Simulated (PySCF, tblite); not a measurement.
# SO3: fragmentation of the cation, part 3 of 3

tblite 0.8.0 and PySCF 2.14.0. Atoms count from 0. The steps go on from the part before.

## (30) Single point (SO₃): PBE0-D3(BJ)/ma-def2-SVP

Geometry: PBE0-D3(BJ)/def2-SVP.

The job: settings as JSON, then the geometry in Å.

```
{"job": {"kind": "sp", "xc": "PBE0", "basis": "ma-def2-SVP", "d3": "d3bj", "grid": 2}, "charge": 0, "multiplicity": 1}
O     -0.713664    -1.246596    -0.010042
S      0.005970     0.002644    -0.011390
O     -0.715234     1.250851     0.006538
O      1.447370     0.003688    -0.030500
```

Standard output:

```text
coarse grid: 4888 points
cycle   1  E = -622.7884585261  dE =  1.370e+00  |g| = 1.102e+00  |ddm| = 2.738e+00
cycle   2  E = -622.3517269739  dE =  4.367e-01  |g| = 1.898e+00  |ddm| = 2.587e+00
cycle   3  E = -623.0273166287  dE = -6.756e-01  |g| = 1.639e-02  |ddm| = 1.633e+00
cycle   4  E = -623.0273796889  dE = -6.306e-05  |g| = 3.993e-03  |ddm| = 2.217e-02
cycle   5  E = -623.0273831319  dE = -3.443e-06  |g| = 9.382e-04  |ddm| = 5.679e-03
final grid: 45376 points
cycle   6  E = -623.1102506536  dE = -1.196e-05  |g| = 6.402e-03  |ddm| = 2.493e-02
cycle   7  E = -623.1102444707  dE =  6.183e-06  |g| = 8.688e-03  |ddm| = 1.082e-02
cycle   8  E = -623.1102573141  dE = -1.284e-05  |g| = 2.279e-03  |ddm| = 7.367e-03
cycle   9  E = -623.1102582877  dE = -9.735e-07  |g| = 6.734e-04  |ddm| = 2.150e-03
cycle  10  E = -623.1102583771  dE = -8.944e-08  |g| = 6.464e-05  |ddm| = 5.990e-04
cycle  11  E = -623.1102583779  dE = -8.279e-10  |g| = 4.009e-06  |ddm| = 6.322e-05
converged SCF energy = -623.1102583779
```

Wall time 1.6 s (1 thread of Arm Neoverse N1, shared host).

## (31) Single point (SO3+ (doublet)): PBE0-D3(BJ)/ma-def2-SVP

Geometry: PBE0-D3(BJ)/def2-SVP, that of another charge or spin state.

The job: settings as JSON, then the geometry in Å.

```
{"job": {"kind": "sp", "xc": "PBE0", "basis": "ma-def2-SVP", "d3": "d3bj", "grid": 2}, "charge": 1, "multiplicity": 2}
O     -0.713664    -1.246596    -0.010042
S      0.005970     0.002644    -0.011390
O     -0.715234     1.250851     0.006538
O      1.447370     0.003688    -0.030500
```

Standard output:

```text
final grid: 45376 points
cycle   1  E = -622.5998638980  dE = -5.891e-03  |g| = 3.163e-01  |ddm| = 4.243e-01
cycle   2  E = -622.5567719397  dE =  4.309e-02  |g| = 4.630e-01  |ddm| = 5.595e-01
cycle   3  E = -622.6350280825  dE = -7.826e-02  |g| = 4.611e-02  |ddm| = 3.880e-01
cycle   4  E = -622.6359610251  dE = -9.329e-04  |g| = 5.261e-03  |ddm| = 5.312e-02
cycle   5  E = -622.6359130335  dE =  4.799e-05  |g| = 1.283e-02  |ddm| = 1.299e-02
cycle   6  E = -622.6359829913  dE = -6.996e-05  |g| = 8.896e-04  |ddm| = 9.455e-03
cycle   7  E = -622.6359839738  dE = -9.825e-07  |g| = 1.659e-04  |ddm| = 2.144e-03
cycle   8  E = -622.6359840170  dE = -4.321e-08  |g| = 6.457e-05  |ddm| = 4.163e-04
cycle   9  E = -622.6359840117  dE =  5.324e-09  |g| = 1.585e-04  |ddm| = 1.907e-04
cycle  10  E = -622.6359840224  dE = -1.068e-08  |g| = 8.394e-06  |ddm| = 1.170e-04
cycle  11  E = -622.6359840224  dE = -4.457e-11  |g| = 2.702e-06  |ddm| = 1.160e-05
converged SCF energy = -622.6359840224
```

Wall time 3.7 s (1 thread of Arm Neoverse N1, shared host).

## (32) Single point (SO₃): PBE0-D3(BJ)/ma-def2-SVP

Geometry: PBE0-D3(BJ)/def2-SVP, that of another charge or spin state.

The job: settings as JSON, then the geometry in Å.

```
{"job": {"kind": "sp", "xc": "PBE0", "basis": "ma-def2-SVP", "d3": "d3bj", "grid": 2}, "charge": 0, "multiplicity": 1}
O     -0.446111    -1.355033    -0.285655
S     -0.061366    -0.015229    -0.004251
O     -0.791283     1.061769     0.572719
O      1.344976     0.328034    -0.374430
```

Standard output:

```text
coarse grid: 4888 points
cycle   1  E = -622.7716717970  dE =  1.366e+00  |g| = 1.112e+00  |ddm| = 2.732e+00
cycle   2  E = -622.2620606691  dE =  5.096e-01  |g| = 1.988e+00  |ddm| = 2.714e+00
cycle   3  E = -623.0051351578  dE = -7.431e-01  |g| = 2.486e-01  |ddm| = 1.787e+00
cycle   4  E = -623.0144910509  dE = -9.356e-03  |g| = 1.286e-01  |ddm| = 2.919e-01
cycle   5  E = -623.0177606517  dE = -3.270e-03  |g| = 4.932e-03  |ddm| = 9.445e-02
cycle   6  E = -623.0177663072  dE = -5.655e-06  |g| = 6.948e-04  |ddm| = 5.831e-03
final grid: 45376 points
cycle   7  E = -623.1004447830  dE = -1.275e-05  |g| = 5.985e-03  |ddm| = 2.528e-02
cycle   8  E = -623.1004416209  dE =  3.162e-06  |g| = 7.408e-03  |ddm| = 9.657e-03
cycle   9  E = -623.1004509566  dE = -9.336e-06  |g| = 1.672e-03  |ddm| = 6.095e-03
cycle  10  E = -623.1004514913  dE = -5.347e-07  |g| = 5.061e-04  |ddm| = 1.780e-03
cycle  11  E = -623.1004515405  dE = -4.918e-08  |g| = 9.989e-05  |ddm| = 4.602e-04
cycle  12  E = -623.1004515425  dE = -1.948e-09  |g| = 1.477e-05  |ddm| = 8.335e-05
converged SCF energy = -623.1004515425
```

It took 1.5 s on 1 thread of Arm Neoverse N1, shared host.

## (33) Single point (SO₃+ (doublet), [O][S+](=O)=O): PBE0-D3(BJ)/ma-def2-SVP

Geometry: PBE0-D3(BJ)/def2-SVP.

The job: settings as JSON, then the geometry in Å.

```
{"job": {"kind": "sp", "xc": "PBE0", "basis": "ma-def2-SVP", "d3": "d3bj", "grid": 2}, "charge": 1, "multiplicity": 2}
O     -0.446111    -1.355033    -0.285655
S     -0.061366    -0.015229    -0.004251
O     -0.791283     1.061769     0.572719
O      1.344976     0.328034    -0.374430
```

Standard output:

```text
final grid: 45376 points
cycle   1  E = -622.4033964212  dE =  1.718e-01  |g| = 7.415e-01  |ddm| = 7.272e-01
cycle   2  E = -619.9990241578  dE =  2.404e+00  |g| = 2.210e+00  |ddm| = 2.428e+00
cycle   3  E = -622.6233147242  dE = -2.624e+00  |g| = 1.500e-01  |ddm| = 2.109e+00
cycle   4  E = -622.6221650329  dE =  1.150e-03  |g| = 1.854e-01  |ddm| = 2.457e-01
cycle   5  E = -622.6330223131  dE = -1.086e-02  |g| = 7.914e-02  |ddm| = 1.454e-01
cycle   6  E = -622.6344397693  dE = -1.417e-03  |g| = 6.071e-02  |ddm| = 6.514e-02
cycle   7  E = -622.6353980489  dE = -9.583e-04  |g| = 4.389e-02  |ddm| = 3.519e-02
cycle   8  E = -622.6364846965  dE = -1.087e-03  |g| = 1.340e-02  |ddm| = 5.614e-02
cycle   9  E = -622.6366509178  dE = -1.662e-04  |g| = 1.083e-03  |ddm| = 3.569e-02
cycle  10  E = -622.6366527075  dE = -1.790e-06  |g| = 1.770e-03  |ddm| = 3.637e-03
cycle  11  E = -622.6366551608  dE = -2.453e-06  |g| = 9.547e-05  |ddm| = 4.596e-03
cycle  12  E = -622.6366551765  dE = -1.571e-08  |g| = 4.639e-05  |ddm| = 3.108e-04
cycle  13  E = -622.6366551809  dE = -4.401e-09  |g| = 1.420e-05  |ddm| = 1.813e-04
converged SCF energy = -622.6366551809
```

Run time: 4 s. Hardware: 1 thread of Arm Neoverse N1, shared host.

## (34) Fragmentation of the cation: PBE0-D3(BJ)/ma-def2-SVP

This step combines the energies above: geometries from PBE0-D3(BJ)/def2-SVP, zero-point and thermal terms from PBE0-D3(BJ)/def2-SVP.

The job: settings as JSON, then the geometry in Å.

```
{"job": {"kind": "ms", "cap": 8, "geom": {"xc": "PBE0", "basis": "def2-SVP", "d3": "d3bj", "grid": 1}, "hess": 1, "level": {"xc": "PBE0", "basis": "ma-def2-SVP", "d3": "d3bj"}}, "charge": 0, "multiplicity": 1}
O     -0.713664    -1.246596    -0.010042
S      0.005970     0.002644    -0.011390
O     -0.715234     1.250851     0.006538
O      1.447370     0.003688    -0.030500
```

Standard output:

```text
fragmentation thresholds of the radical cation, PBE0-D3(BJ)/ma-def2-SVP // PBE0-D3(BJ)/def2-SVP
```

Wall time 11 s (1 thread of Arm Neoverse N1, shared host).

From this job:

```csv
quantity,value
vertical ionisation,12.91 eV
adiabatic ionisation,12.82 eV
```

No fragmentation channel was computed in this job.

## (35) Single point (SO3): B97-2/def2-TZVP

Geometry: PBE0-D3(BJ)/def2-SVP.

The job: settings as JSON, then the geometry in Å.

```
{"job": {"kind": "sp", "xc": "B97-2", "basis": "def2-TZVP", "grid": 2}, "charge": 0, "multiplicity": 1}
O     -0.713664    -1.246596    -0.010042
S      0.005970     0.002644    -0.011390
O     -0.715234     1.250851     0.006538
O      1.447370     0.003688    -0.030500
```

Standard output:

```text
coarse grid: 4888 points
cycle   1  E = -623.6284540875  dE =  1.309e+00  |g| = 1.168e+00  |ddm| = 2.379e+00
cycle   2  E = -623.0293028889  dE =  5.992e-01  |g| = 2.223e+00  |ddm| = 1.770e+00
cycle   3  E = -623.8722536279  dE = -8.430e-01  |g| = 6.093e-02  |ddm| = 1.176e+00
cycle   4  E = -623.8727379083  dE = -4.843e-04  |g| = 2.987e-02  |ddm| = 6.131e-02
cycle   5  E = -623.8729050531  dE = -1.671e-04  |g| = 3.401e-03  |ddm| = 2.168e-02
cycle   6  E = -623.8729057355  dE = -6.824e-07  |g| = 2.793e-03  |ddm| = 2.868e-03
final grid: 45376 points
cycle   7  E = -623.8864033133  dE = -1.126e-05  |g| = 7.959e-03  |ddm| = 1.430e-02
cycle   8  E = -623.8863543179  dE =  4.900e-05  |g| = 1.794e-02  |ddm| = 1.279e-02
cycle   9  E = -623.8864139939  dE = -5.968e-05  |g| = 1.637e-03  |ddm| = 9.448e-03
cycle  10  E = -623.8864144025  dE = -4.086e-07  |g| = 5.254e-04  |ddm| = 9.549e-04
cycle  11  E = -623.8864144489  dE = -4.639e-08  |g| = 1.012e-04  |ddm| = 3.420e-04
cycle  12  E = -623.8864144507  dE = -1.883e-09  |g| = 4.309e-06  |ddm| = 6.532e-05
converged SCF energy = -623.8864144507
```

Wall time 3.4 s (1 thread of Arm Neoverse N1, shared host); peak memory 0.46 GiB.

## (36) Single point (SO₃+ (doublet)): B97-2/def2-TZVP

Geometry: PBE0-D3(BJ)/def2-SVP, that of another charge or spin state.

The job: settings as JSON, then the geometry in Å.

```
{"job": {"kind": "sp", "xc": "B97-2", "basis": "def2-TZVP", "grid": 2}, "charge": 1, "multiplicity": 2}
O     -0.713664    -1.246596    -0.010042
S      0.005970     0.002644    -0.011390
O     -0.715234     1.250851     0.006538
O      1.447370     0.003688    -0.030500
```

Standard output:

```text
final grid: 45376 points
cycle   1  E = -623.3840345050  dE = -4.624e-03  |g| = 3.426e-01  |ddm| = 3.607e-01
cycle   2  E = -623.3274885825  dE =  5.655e-02  |g| = 5.279e-01  |ddm| = 3.922e-01
cycle   3  E = -623.4192767982  dE = -9.179e-02  |g| = 6.465e-02  |ddm| = 2.890e-01
cycle   4  E = -623.4208803750  dE = -1.604e-03  |g| = 5.810e-03  |ddm| = 4.615e-02
cycle   5  E = -623.4208156173  dE =  6.476e-05  |g| = 1.476e-02  |ddm| = 9.741e-03
cycle   6  E = -623.4209044203  dE = -8.880e-05  |g| = 1.485e-03  |ddm| = 7.423e-03
cycle   7  E = -623.4209065344  dE = -2.114e-06  |g| = 3.344e-04  |ddm| = 2.046e-03
cycle   8  E = -623.4209066451  dE = -1.107e-07  |g| = 9.035e-05  |ddm| = 4.861e-04
cycle   9  E = -623.4209066293  dE =  1.587e-08  |g| = 2.443e-04  |ddm| = 1.824e-04
cycle  10  E = -623.4209066539  dE = -2.461e-08  |g| = 1.113e-05  |ddm| = 1.238e-04
cycle  11  E = -623.4209066539  dE = -7.753e-11  |g| = 2.554e-06  |ddm| = 1.157e-05
converged SCF energy = -623.4209066539
```

Wall time 6.4 s (1 thread of Arm Neoverse N1, shared host); peak memory 0.47 GiB.

## (37) Single point (SO₃): B97-2/def2-TZVP

Geometry: PBE0-D3(BJ)/def2-SVP, that of another charge or spin state.

The job: settings as JSON, then the geometry in Å.

```
{"job": {"kind": "sp", "xc": "B97-2", "basis": "def2-TZVP", "grid": 2}, "charge": 0, "multiplicity": 1}
O     -0.446111    -1.355033    -0.285655
S     -0.061366    -0.015229    -0.004251
O     -0.791283     1.061769     0.572719
O      1.344976     0.328034    -0.374430
```

Standard output:

```text
coarse grid: 4888 points
cycle   1  E = -623.6103622371  dE =  1.307e+00  |g| = 1.179e+00  |ddm| = 2.376e+00
cycle   2  E = -622.9242167182  dE =  6.861e-01  |g| = 2.319e+00  |ddm| = 1.853e+00
cycle   3  E = -623.8508383688  dE = -9.266e-01  |g| = 2.423e-01  |ddm| = 1.272e+00
cycle   4  E = -623.8554029550  dE = -4.565e-03  |g| = 1.904e-01  |ddm| = 2.242e-01
cycle   5  E = -623.8621980105  dE = -6.795e-03  |g| = 1.876e-02  |ddm| = 1.009e-01
cycle   6  E = -623.8622648030  dE = -6.679e-05  |g| = 2.951e-03  |ddm| = 1.429e-02
cycle   7  E = -623.8622663801  dE = -1.577e-06  |g| = 9.544e-04  |ddm| = 2.008e-03
final grid: 45376 points
cycle   8  E = -623.8759521459  dE = -1.865e-05  |g| = 4.672e-03  |ddm| = 1.364e-02
cycle   9  E = -623.8759449815  dE =  7.164e-06  |g| = 7.648e-03  |ddm| = 5.690e-03
cycle  10  E = -623.8759546205  dE = -9.639e-06  |g| = 1.992e-03  |ddm| = 4.469e-03
cycle  11  E = -623.8759553232  dE = -7.027e-07  |g| = 5.009e-04  |ddm| = 1.156e-03
cycle  12  E = -623.8759553649  dE = -4.172e-08  |g| = 1.204e-04  |ddm| = 3.247e-04
cycle  13  E = -623.8759553676  dE = -2.660e-09  |g| = 9.274e-06  |ddm| = 7.423e-05
converged SCF energy = -623.8759553676
```

Wall time 3 s (1 thread of Arm Neoverse N1, shared host); peak memory 0.46 GiB.

## (38) Single point (SO₃+ (doublet), [O][S+](=O)=O): B97-2/def2-TZVP

Geometry: PBE0-D3(BJ)/def2-SVP.

The job: settings as JSON, then the geometry in Å.

```
{"job": {"kind": "sp", "xc": "B97-2", "basis": "def2-TZVP", "grid": 2}, "charge": 1, "multiplicity": 2}
O     -0.446111    -1.355033    -0.285655
S     -0.061366    -0.015229    -0.004251
O     -0.791283     1.061769     0.572719
O      1.344976     0.328034    -0.374430
```

Standard output:

```text
final grid: 45376 points
cycle   1  E = -623.1506556690  dE =  2.078e-01  |g| = 8.263e-01  |ddm| = 5.846e-01
cycle   2  E = -620.0721699676  dE =  3.078e+00  |g| = 2.480e+00  |ddm| = 1.860e+00
cycle   3  E = -623.4074140694  dE = -3.335e+00  |g| = 1.626e-01  |ddm| = 1.640e+00
cycle   4  E = -623.4039201996  dE =  3.494e-03  |g| = 2.039e-01  |ddm| = 1.718e-01
cycle   5  E = -623.4149822227  dE = -1.106e-02  |g| = 1.063e-01  |ddm| = 1.055e-01
cycle   6  E = -623.4175970600  dE = -2.615e-03  |g| = 7.374e-02  |ddm| = 5.268e-02
cycle   7  E = -623.4187934472  dE = -1.196e-03  |g| = 5.391e-02  |ddm| = 2.570e-02
cycle   8  E = -623.4201370438  dE = -1.344e-03  |g| = 1.427e-02  |ddm| = 3.520e-02
cycle   9  E = -623.4202807443  dE = -1.437e-04  |g| = 1.163e-03  |ddm| = 1.988e-02
cycle  10  E = -623.4202838349  dE = -3.091e-06  |g| = 1.496e-03  |ddm| = 3.160e-03
cycle  11  E = -623.4202854195  dE = -1.585e-06  |g| = 1.362e-04  |ddm| = 2.343e-03
cycle  12  E = -623.4202854420  dE = -2.253e-08  |g| = 6.807e-05  |ddm| = 2.704e-04
cycle  13  E = -623.4202854479  dE = -5.912e-09  |g| = 2.087e-05  |ddm| = 1.316e-04
converged SCF energy = -623.4202854479
```

It took 7.4 s on 1 thread of Arm Neoverse N1, shared host; peak memory 0.47 GiB.

## (39) Fragmentation of the cation: B97-2/def2-TZVP

This step combines the energies above: geometries from PBE0-D3(BJ)/def2-SVP, zero-point and thermal terms from PBE0-D3(BJ)/def2-SVP.

The job: settings as JSON, then the geometry in Å.

```
{"job": {"kind": "ms", "cap": 8, "geom": {"xc": "PBE0", "basis": "def2-SVP", "d3": "d3bj", "grid": 1}, "hess": 1, "level": {"xc": "B97-2", "basis": "def2-TZVP"}}, "charge": 0, "multiplicity": 1}
O     -0.713664    -1.246596    -0.010042
S      0.005970     0.002644    -0.011390
O     -0.715234     1.250851     0.006538
O      1.447370     0.003688    -0.030500
```

Standard output:

```text
fragmentation thresholds of the radical cation, B97-2/def2-TZVP // PBE0-D3(BJ)/def2-SVP
```

It took 20 s on 1 thread of Arm Neoverse N1, shared host; peak memory 0.47 GiB.

Key values:

| quantity | value |
| --- | --- |
| vertical ionisation | 12.67 eV |
| adiabatic ionisation | 12.62 eV |

No fragmentation channel was computed in this job.

## (40) Outcome

What follows sums up all 3 parts.

| quantity | value |
| --- | --- |
| strongest single infrared mode (GFN2-xTB) | 1311 cm⁻¹, 422 km/mol |
| zero-point energy (GFN2-xTB) | 7.2 kcal/mol |
| point group | D3h |
| rotational constants (main isotopes) | 10.14, 10.13, 5.07 GHz |
| vertical ionisation (step 14, PBE0-D3(BJ)/def2-TZVP) | 12.76 eV |
| adiabatic ionisation (step 14, PBE0-D3(BJ)/def2-TZVP) | 12.68 eV |
| vertical ionisation (step 19, PBE0-D3(BJ)/def2-SVP) | 12.69 eV |
| adiabatic ionisation (step 19, PBE0-D3(BJ)/def2-SVP) | 12.60 eV |
| vertical ionisation (step 24, PBE0-D3(BJ)/aug-cc-pVTZ) | 12.79 eV |
| adiabatic ionisation (step 24, PBE0-D3(BJ)/aug-cc-pVTZ) | 12.70 eV |
| vertical ionisation (step 29, PBE0-D3(BJ)/aug-pcseg-1) | 12.75 eV |
| adiabatic ionisation (step 29, PBE0-D3(BJ)/aug-pcseg-1) | 12.66 eV |
| vertical ionisation (step 34, PBE0-D3(BJ)/ma-def2-SVP) | 12.91 eV |
| adiabatic ionisation (step 34, PBE0-D3(BJ)/ma-def2-SVP) | 12.82 eV |
| vertical ionisation (step 39, B97-2/def2-TZVP) | 12.67 eV |
| adiabatic ionisation (step 39, B97-2/def2-TZVP) | 12.62 eV |

**Reading.** No mode is imaginary among the 6: a minimum at this level. Unscaled tight-binding wavenumbers are off by several per cent, some by more. Its intensities can rank the bands wrongly. 
